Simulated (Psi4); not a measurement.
# C2H2S (ethenethione): levels of theory compared

Aim: a comparison of 4 runs (DSD-PBEP86/def2-TZVP, HSE06/def2-TZVP, TPSSh/def2-TZVP, wB97X-V/def2-TZVP) of C2H2S (ethenethione). 

Program for the calculation: Psi4 1.11.

## (1) The system as given

C2H2S: 5 atoms, total charge 0, spin state singlet. As SMILES, `C=C=S`. The C1–H5 distance was set to 1.625 Å, away from the relaxed value. At this shape a bond of the SMILES string is far longer than usual.

Bond lengths: C1–C2 1.303 Å, C2–S3 1.551 Å, C1–H4 1.084 Å. Angles: C1–C2–S3 180.0°, C2–C1–H4 120.5°. A long bond or contact: C1–H5 1.625 Å.

## (2) A single-point energy at DSD-PBEP86/def2-TZVP (density fitting for correlation) (run 1)

Input file c2h2s.xyz:

```xyz
5
C2H2S
C      0.480232     0.108238    -0.297227
C     -0.688568     0.639888    -0.519317
S     -2.079718     1.272588    -0.783567
H      1.331982     0.374118    -0.912167
H      0.684170    -0.964520     0.906870
```

Input file run.py:

```python
import numpy as np
from ase.calculators.psi4 import Psi4
from ase.io import read

mol = read('c2h2s.xyz')
calc = Psi4(atoms=mol, method='dsd-pbep86', basis='def2-TZVP', memory='2200MB', num_threads=1, charge=0, multiplicity=1, label='c2h2s')
calc.psi4.set_options({'puream': True, 'e_convergence': 1e-09, 'd_convergence': 1e-08, 'scf_type': 'pk', 'dft_radial_points': 99, 'dft_spherical_points': 590, 'num_frozen_docc': 7})
mol.calc = calc

print(f'energy: {mol.get_potential_energy():.6f} eV')
```

Command:

```
$ python run.py
```

c2h2s.dat:

```text
[...]
  Running in c1 symmetry.
[...]
  Nuclear repulsion =   77.606867000303282
[...]
  Multiplicity = 1
[...]
  Nalpha       = 15
  Nbeta        = 15
[...]
    Number of basis functions: 111
[...]
   @RKS iter   1:  -474.66537610107775   -5.34392e-01   4.42018e-03 ADIIS/DIIS
[...]
   @RKS iter  13:  -474.80117333200008   -4.26326e-12   2.92596e-09 DIIS
[...]
    Orbital Energies [Eh]
    ---------------------
    Doubly Occupied:
       1A    -90.889365     2A    -10.960565     3A    -10.914216
       4A     -8.625814     5A     -6.401030     6A     -6.399856
       7A     -6.396983     8A     -1.019837     9A     -0.899592
      10A     -0.636176    11A     -0.546887    12A     -0.489820
      13A     -0.462363    14A     -0.383972    15A     -0.301890
[...]
  @RKS Final Energy:  -474.80117333200008
   => Energetics <=
    Nuclear Repulsion Energy =             77.6068670003032821
    One-Electron Energy =                -806.6706778243906228
    Two-Electron Energy =                 264.7901084217044172
    DFT Exchange-Correlation Energy =     -10.5274709296171807
    Empirical Dispersion Energy =           0.0000000000000000
    VV10 Nonlocal Energy =                  0.0000000000000000
    Total Energy =                       -474.8011733320000758
[...]
 Multipole Moments:
 ------------------------------------------------------------------------------------
     Multipole            Electronic (a.u.)      Nuclear  (a.u.)        Total (a.u.)
 ------------------------------------------------------------------------------------
 L = 1.  Multiply by 2.5417464519 to convert [e a0] to [Debye]
 Dipole X            :         -3.5890907            4.0307471            0.4416564
 Dipole Y            :          1.9176916           -2.1288235           -0.2111318
 Dipole Z            :         -1.0211007            1.1172353            0.0961346
 Magnitude           :                                                    0.4988776
[...]
```

Standard output:

```text
energy: -12927.074673 eV
```

Wall time 28 s (1 thread of AMD EPYC 7R43 (Zen 3), shared host); peak memory 0.9 GiB.

## (3) Energy and forces at HSE06/def2-TZVP (run 2)

Input file job.in:

```
memory 2200 MB

molecule m {
  0 1
  C      0.480232     0.108238    -0.297227
  C     -0.688568     0.639888    -0.519317
  S     -2.079718     1.272588    -0.783567
  H      1.331982     0.374118    -0.912167
  H      0.684170    -0.964520     0.906870
  units angstrom
  symmetry c1
}

set globals {
  basis                def2-TZVP
  puream               true
  e_convergence        1e-09
  d_convergence        1e-08
  scf_type             pk
  dft_radial_points    99
  dft_spherical_points 590
}

E, wfn = gradient('hse06', return_wfn=True)
oeprop(wfn, 'MAYER_INDICES', 'LOWDIN_CHARGES', 'QUADRUPOLE')
```

Command:

```
$ psi4 -n 1 job.in job.out
```

job.out:

```text
[...]
  Running in c1 symmetry.
[...]
  Nuclear repulsion =   77.606867000303282
[...]
  Multiplicity = 1
[...]
  Nalpha       = 15
  Nbeta        = 15
[...]
    Number of basis functions: 111
[...]
   @RKS iter   1:  -474.84376085235652    7.82479e-04   8.38957e-03 ADIIS/DIIS
[...]
   @RKS iter  13:  -475.30446589110380    4.54747e-12   3.46290e-09 DIIS
[...]
    Orbital Energies [Eh]
    ---------------------
    Doubly Occupied:
       1A    -89.034271     2A    -10.296127     3A    -10.257558
       4A     -8.006443     5A     -5.940165     6A     -5.939544
       7A     -5.933809     8A     -0.839575     9A     -0.735700
      10A     -0.512050    11A     -0.440114    12A     -0.398099
      13A     -0.363783    14A     -0.311234    15A     -0.228927
[...]
  @RKS Final Energy:  -475.30446589110380
   => Energetics <=
    Nuclear Repulsion Energy =             77.6068670003032821
    One-Electron Energy =                -807.0480756746554789
    Two-Electron Energy =                 282.4998782457113862
    DFT Exchange-Correlation Energy =     -28.3631354624629815
    Empirical Dispersion Energy =           0.0000000000000000
    VV10 Nonlocal Energy =                  0.0000000000000000
    Total Energy =                       -475.3044658911038027
[...]
  -Total Gradient:
     Atom            X                  Y                   Z
    ------   -----------------  -----------------  -----------------
       1       -0.002849974993     0.047070875539    -0.054976136370
       2       -0.009567936510     0.011787594998    -0.010658823389
       3        0.003188116617    -0.001792440403     0.001012892833
       4       -0.003874016605     0.006737473915    -0.006651337052
       5        0.013103486009    -0.063802949304     0.071272858152
[...]
 Multipole Moments:
 ------------------------------------------------------------------------------------
     Multipole            Electronic (a.u.)      Nuclear  (a.u.)        Total (a.u.)
 ------------------------------------------------------------------------------------
 L = 1.  Multiply by 2.5417464519 to convert [e a0] to [Debye]
 Dipole X            :         -3.6669516            4.0307471            0.3637955
 Dipole Y            :          1.9480099           -2.1288235           -0.1808135
 Dipole Z            :         -1.0298350            1.1172353            0.0874003
 Magnitude           :                                                    0.4155473
 L = 2.  Multiply by 1.3450342976 to convert [e a0^2] to [Debye ang]
 Quadrupole XX       :       -161.4365215          144.9760989          -16.4604226
 Quadrupole XY       :         65.3850818          -66.5305446           -1.1454628
[...]
```

Wall time 63 s (1 thread of AMD EPYC 7R43 (Zen 3), shared host); peak memory 1 GiB.

Run 3 isn't shown in full; the table further down has it.

## (4) The energy at wB97X-V/def2-TZVP (run 4)

Input file job.in:

```
memory 2.2 GB

molecule {
  C      0.480232     0.108238    -0.297227
  C     -0.688568     0.639888    -0.519317
  S     -2.079718     1.272588    -0.783567
  H      1.331982     0.374118    -0.912167
  H      0.684170    -0.964520     0.906870
  symmetry c1
}

set {
  basis                def2-TZVP
  puream               true
  e_convergence        1e-09
  d_convergence        1e-08
  scf_type             pk
  dft_radial_points    99
  dft_spherical_points 590
}

energy('wb97x-v')
```

Command:

```
$ psi4 job.in job.out -n 1
```

job.out:

```text
[...]
  Running in c1 symmetry.
[...]
  Nuclear repulsion =   77.606867000303282
[...]
  Multiplicity = 1
[...]
  Nalpha       = 15
  Nbeta        = 15
[...]
    Number of basis functions: 111
[...]
   @RKS iter   1:  -475.27081765206810   -5.53269e-01   4.99630e-03 ADIIS/DIIS
[...]
   @RKS iter  13:  -475.42276248308485   -3.69482e-12   2.30509e-09 DIIS
[...]
    Orbital Energies [Eh]
    ---------------------
    Doubly Occupied:
       1A    -88.877480     2A    -10.361953     3A    -10.319843
       4A     -8.057273     5A     -6.011549     6A     -6.010979
       7A     -6.004353     8A     -0.966021     9A     -0.857925
      10A     -0.625893    11A     -0.548125    12A     -0.507642
      13A     -0.477445    14A     -0.406815    15A     -0.323955
[...]
  @RKS Final Energy:  -475.42276248308485
   => Energetics <=
    Nuclear Repulsion Energy =             77.6068670003032821
    One-Electron Energy =                -806.9365709980313568
    Two-Electron Energy =                 280.9890651292506050
    DFT Exchange-Correlation Energy =     -27.2047265984167232
    Empirical Dispersion Energy =           0.0000000000000000
    VV10 Nonlocal Energy =                  0.1226029838093080
    Total Energy =                       -475.4227624830848526
[...]
 Multipole Moments:
 ------------------------------------------------------------------------------------
     Multipole            Electronic (a.u.)      Nuclear  (a.u.)        Total (a.u.)
 ------------------------------------------------------------------------------------
 L = 1.  Multiply by 2.5417464519 to convert [e a0] to [Debye]
 Dipole X            :         -3.6426304            4.0307471            0.3881167
 Dipole Y            :          1.9412066           -2.1288235           -0.1876169
 Dipole Z            :         -1.0302788            1.1172353            0.0869565
 Magnitude           :                                                    0.4397682
[...]
```

Wall time 1.9 min (1 thread of AMD EPYC 7R43 (Zen 3), shared host); peak memory 1 GiB.

## (5) Overview of the runs

| run | level | task | fitting correlation | energy (Eh) | HOMO energy (eV) | LUMO energy (eV) | HOMO–LUMO gap (eV) | wall time |
| --- | --- | --- | --- | --- | --- | --- | --- | --- |
| 1 | DSD-PBEP86/def2-TZVP (density fitting for correlation) | energy | density fitting | -475.061236 | -8.21 | -0.77 | 7.44 | 28 s |
| 2 | HSE06/def2-TZVP | gradient | – | -475.304466 | -6.23 | -3.24 | 2.99 | 63 s |
| 3 | TPSSh/def2-TZVP | gradient | – | -475.542850 | -6.03 | -3.30 | 2.73 | 74 s |
| 4 | wB97X-V/def2-TZVP | energy | – | -475.422762 | -8.82 | -0.73 | 8.09 | 1.9 min |

## (6) Summary of results

```
            quantity          value
 run 4: total energy  -475.42276 Eh
run 4: dipole moment         1.12 D
  run 4: HOMO energy       -8.82 eV
  run 4: LUMO energy       -0.73 eV
run 4: HOMO–LUMO gap        8.09 eV
```

In words: Over runs 2, 3, 4 the dipole moment (its size) runs from 1.02 D (TPSSh/def2-TZVP) to 1.12 D (wB97X-V/def2-TZVP). The HOMO–LUMO gap runs from 2.73 eV (TPSSh/def2-TZVP) to 8.09 eV (wB97X-V/def2-TZVP). Totals of different functionals can't be ranked against each other. All runs together took 4.7 min, the longest 1.9 min.
